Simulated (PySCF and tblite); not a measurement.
## Conformers and averaged properties: C4H9NO, numbered as in [CH3:1][CH:2]([CH3:3])[C:4]([NH2:5])=[O:6]

The ensemble was built from 90 distance-geometry starts (ETKDG and KDG, MMFF94s, GFN2-xTB) and rests on GFN2-xTB geometries. Weights use PBE0-D3(BJ)/pcSseg-1 (IEF-PCM, chloroform) energies plus GFN2-xTB zero-point and thermal terms (modes under about 100 cm⁻¹ blended into free rotors). Symmetry numbers and mirror images are counted. Conformers within 3 kcal/mol (GFN2-xTB free energy) were kept, 6 at most. GIAO shieldings: PBE0/pcSseg-1 (IEF-PCM, chloroform). TDDFT excitations: CAM-B3LYP/def2-SVPD (IEF-PCM, chloroform). Shifts are against TMS (¹H), TMS (¹³C), NH3 (¹⁵N) at the same level. (PySCF 2.14, tblite 0.8.)

Torsions listed: C1–C2–C4–O6, O6–C4–N5–H5. Of a mirror pair one member is shown.

```json
{"conformer": "1", "shape": "31°, 1°", "symmetry": "C1 (pair)", "E(GFN2) kcal/mol": "0.00", "E(DFT) kcal/mol": "0.00", "G(298.15 K) kcal/mol": "0.00", "weight %": "89.1", "dipole D": "4.58"}
{"conformer": "2", "shape": "-118°, 180°", "symmetry": "Cs", "E(GFN2) kcal/mol": "0.10", "E(DFT) kcal/mol": "0.73", "G(298.15 K) kcal/mol": "1.25", "weight %": "10.9", "dipole D": "4.68"}
```

Weights (%) against temperature:

| T (K) | 1 | 2 | S(mix) cal/mol/K |
| --- | --- | --- | --- |
| 200 | 94.2 | 5.8 | 1.74 |
| 250 | 91.5 | 8.5 | 1.84 |
| 298.15 | 89.1 | 10.9 | 1.91 |
| 350 | 87.0 | 13.0 | 1.97 |
| 400 | 85.3 | 14.7 | 2.01 |

Averaged shifts at 298.15 K. ¹H: 2.24 (H2, 1H), 1.16 (H1/H3, 6H) ppm. ¹³C: 181.7 (C4), 39.2 (C2), 22.2 (C1/C3) ppm. ¹⁵N: 121.4 (N5) ppm.

Coordinates of conformer 1 (Å):

```xyz
15

C    -1.518    0.357   -0.733
C    -0.172   -0.224   -0.315
C    -0.333   -1.178    0.872
C     0.770    0.898    0.114
N     2.081    0.633   -0.107
O     0.405    1.927    0.633
H    -2.229   -0.438   -0.942
H    -1.408    0.973   -1.623
H    -1.908    0.983    0.066
H     0.274   -0.766   -1.155
H    -0.761   -0.645    1.718
H    -0.997   -1.998    0.607
H     0.626   -1.593    1.175
H     2.768    1.306    0.190
H     2.396   -0.225   -0.522
```

Rotation about the C–N or B–N bond may be slow on the NMR time scale, and the averages treat it as fast. H on N, O and S are left out: they exchange, and hydrogen bonds move them by several ppm. Unscaled ¹⁵N shifts at such levels can be off by tens of ppm; differences between conformers or isomers are more reliable. Shifts are unscaled: against experiment ¹³C can be off by 15 ppm or more and ¹H by 0.8 ppm.

Search and properties took 82 s on 1 thread of Arm Neoverse V2, shared host (rough), launched as `OMP_NUM_THREADS=1 python ens_run.py task.json out`.


¹⁵N shifts are against a computed isolated NH3 molecule, about 20 ppm from the liquid.